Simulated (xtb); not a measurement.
# C4H3Cl (SMILES ClC=C1C=C1) at GFN2-xTB

What is the vertical ionisation energy of C4H3Cl at GFN2-xTB? 

Program for the calculation: xtb 6.7.1.

8 further runs of the same task are left out: 8 set aside as unsound or not needed.

### 1 The molecule

The species is C4H3Cl (8 atoms), meant as a singlet with charge 0. SMILES: `ClC=C1C=C1`. The coordinates come from a PBE0-D4/def2-TZVP relaxation.

Bond lengths: Cl1–C2 1.734 Å, C2–C3 1.318 Å, C3–C4 1.430 Å, C3–C5 1.430 Å, C4–C5 1.312 Å, C2–H6 1.079 Å, C4–H7 1.078 Å, C5–H8 1.077 Å. Some angles: Cl1–C2–C3 121.4°, C2–C3–C4 152.9°, C2–C3–C5 152.5°, C4–C3–C5 54.6°, C3–C4–C5 62.7°, C3–C5–C4 62.7°, Cl1–C2–H6 114.7°, C3–C2–H6 123.9°, C3–C4–H7 148.5°, C5–C4–H7 148.8°.

### 2 Energy and forces at GFN2-xTB

Contents of coord:

```
$coord angs
    -1.7936000     0.9036000     1.7923000  Cl
    -0.5424000     1.1345000     0.6137000  C
     0.0172000     0.1123000    -0.0030000  C
     0.9394000    -0.4659000    -0.9310000  C
     0.1681000    -1.2863000    -0.2586000  C
    -0.2730000     2.1645000     0.4380000  H
     1.7170000    -0.3241000    -1.6633000  H
    -0.1404000    -2.2957000    -0.0439000  H
$end
```

Launch:

```bash
$ xtb coord -c 0 --gfn 2 --json --grad | tee out.txt
```

The log of the run:

```text
* xtb version 6.7.1
[...]
          :  # basis functions                  29          :
[...]
          :  # electrons                        26          :
[...]
          :  Hamiltonian                  GFN2-xTB          :
[...]
          :  net charge                          0          :
          :  unpaired electrons                  0          :
[...]
   *** convergence criteria satisfied after 12 iterations ***
[...]
         ::                     SUMMARY                     ::
         :::::::::::::::::::::::::::::::::::::::::::::::::::::
         :: total energy             -14.507541644846 Eh    ::
         :: gradient norm              0.062266433907 Eh/a0 ::
         :: HOMO-LUMO gap              3.116121328520 eV    ::
         ::.................................................::
         :: SCC energy               -14.728490603835 Eh    ::
         :: -> isotropic ES            0.007101236005 Eh    ::
         :: -> anisotropic ES         -0.001679064542 Eh    ::
         :: -> anisotropic XC          0.010197894322 Eh    ::
         :: -> dispersion             -0.004704427280 Eh    ::
         :: repulsion energy           0.220948958989 Eh    ::
         :: add. restraining           0.000000000000 Eh    ::
         :: total charge              -0.000000000000 e     ::
         :::::::::::::::::::::::::::::::::::::::::::::::::::::
[...]
        13        2.0000           -0.3660150              -9.9598 (HOMO)
        14                         -0.2514996              -6.8437 (LUMO)
[...]
     #   Z          covCN         q      C6AA      α(0)
     1  17          0.940    -0.207   105.670    15.727
     2   6          2.797    -0.003    28.079     8.681
     3   6          2.989     0.018    27.604     8.618
     4   6          2.886    -0.010    28.260     8.715
     5   6          2.886    -0.001    28.044     8.682
     6   1          0.926     0.054     2.272     2.357
     7   1          0.926     0.073     2.053     2.240
     8   1          0.926     0.075     2.027     2.226
[...]
     #   Z sym  total        # sym  WBO       # sym  WBO       # sym  WBO
 ---------------------------------------------------------------------------
     1  17      1.062 --     2      0.944
     2   6      3.865 --     3      1.796     6      0.960     1      0.944
     3   6      3.934 --     2      1.796     5      1.025     4      1.020
     4   6      3.931 --     5      1.817     3      1.020     7      0.961
     5   6      3.929 --     4      1.817     3      1.025     8      0.961
     6   1      0.997 --     2      0.960
     7   1      0.995 --     4      0.961
     8   1      0.994 --     5      0.961
 ---------------------------------------------------------------------------
[...]
molecular dipole:
                 x           y           z       tot (Debye)
 q only:        0.876      -0.497      -0.878
   full:        0.883      -0.584      -0.891       3.517
molecular quadrupole (traceless):
[...]
          | TOTAL ENERGY              -14.507541644846 Eh   |
          | GRADIENT NORM               0.062266433907 Eh/α |
          | HOMO-LUMO GAP               3.116121328520 eV   |
           -------------------------------------------------
[...]
```

Standard error:

```text
normal termination of xtb
```

It took 0.03 s on 1 thread of Arm Neoverse N1, shared host.

### 3 The doublet cation

Contents of mol.xyz:

```xyz
8
start
Cl    -1.793600     0.903600     1.792300
C     -0.542400     1.134500     0.613700
C      0.017200     0.112300    -0.003000
C      0.939400    -0.465900    -0.931000
C      0.168100    -1.286300    -0.258600
H     -0.273000     2.164500     0.438000
H      1.717000    -0.324100    -1.663300
H     -0.140400    -2.295700    -0.043900
```

Launch:

```bash
$ xtb mol.xyz --chrg 1 --uhf 1 --json --grad > out.txt 2> xtb.err
```

The log of the run, shortened:

```text
* xtb version 6.7.1
[...]
          :  # basis functions                  29          :
[...]
          :  # electrons                        25          :
[...]
          :  Hamiltonian                  GFN2-xTB          :
[...]
          :  net charge                          1          :
          :  unpaired electrons                  1          :
[...]
   *** convergence criteria satisfied after 14 iterations ***
[...]
         ::                     SUMMARY                     ::
         :::::::::::::::::::::::::::::::::::::::::::::::::::::
         :: total energy             -14.022333154321 Eh    ::
         :: gradient norm              0.102696225091 Eh/a0 ::
         :: HOMO-LUMO gap              3.612161049847 eV    ::
         ::.................................................::
         :: SCC energy               -14.243282113310 Eh    ::
         :: -> isotropic ES            0.111608630268 Eh    ::
         :: -> anisotropic ES         -0.021632685889 Eh    ::
         :: -> anisotropic XC          0.008912010292 Eh    ::
         :: -> dispersion             -0.004084427667 Eh    ::
         :: repulsion energy           0.220948958989 Eh    ::
         :: add. restraining           0.000000000000 Eh    ::
         :: total charge               1.000000000000 e     ::
         :::::::::::::::::::::::::::::::::::::::::::::::::::::
[...]
        13        1.0000           -0.6065222             -16.5043 (HOMO)
        14                         -0.4737777             -12.8921 (LUMO)
[...]
molecular dipole:
                 x           y           z       tot (Debye)
 q only:       -0.106       0.096       0.118
   full:       -0.454       0.076       0.449       1.636
molecular quadrupole (traceless):
[...]
          | TOTAL ENERGY              -14.022333154321 Eh   |
          | GRADIENT NORM               0.102696225091 Eh/α |
          | HOMO-LUMO GAP               3.612161049847 eV   |
           -------------------------------------------------
[...]
```

Standard error:

```text
normal termination of xtb
```

It took 0.032 s on 1 thread of Arm Neoverse N1, shared host.

### 4 Results

Level: GFN2-xTB.

| quantity | value |
| --- | --- |
| singlet C4H3Cl: total energy | -14.50754 Eh |
| singlet C4H3Cl: dipole moment | 3.52 D |
| singlet C4H3Cl: HOMO energy | -9.96 eV |
| singlet C4H3Cl: LUMO energy | -6.84 eV |
| singlet C4H3Cl: HOMO–LUMO gap | 3.12 eV |
| singlet C4H3Cl: dispersion energy | -12.35 kJ/mol |
| singlet C4H3Cl: largest force on an atom | 1.905 eV/Å |
| singlet C4H3Cl: mean polarisability (D4 model) | 57.2 bohr³ |
| doublet cation: total energy | -14.02233 Eh |
| doublet cation: HOMO energy (partly filled) | -16.50 eV |
| doublet cation: LUMO energy | -12.89 eV |
| doublet cation: dispersion energy | -10.72 kJ/mol |
| doublet cation: largest force on an atom | 2.825 eV/Å |
| doublet cation: mean polarisability (D4 model) | 53.7 bohr³ |
| vertical ionisation energy (to the doublet cation) | 13.203 eV |

In words: Removing an electron at fixed nuclei costs 13.20 eV (304 kcal/mol). The largest force (singlet C4H3Cl) is 1.90 eV/Å: the shape isn't a stationary point for this species at this level. xTB total energies overstate such differences by several eV unless an empirical shift is taken off; none is applied here. Mulliken charges (doublet cation) run from +0.06 on C5 to +0.18 on Cl1.
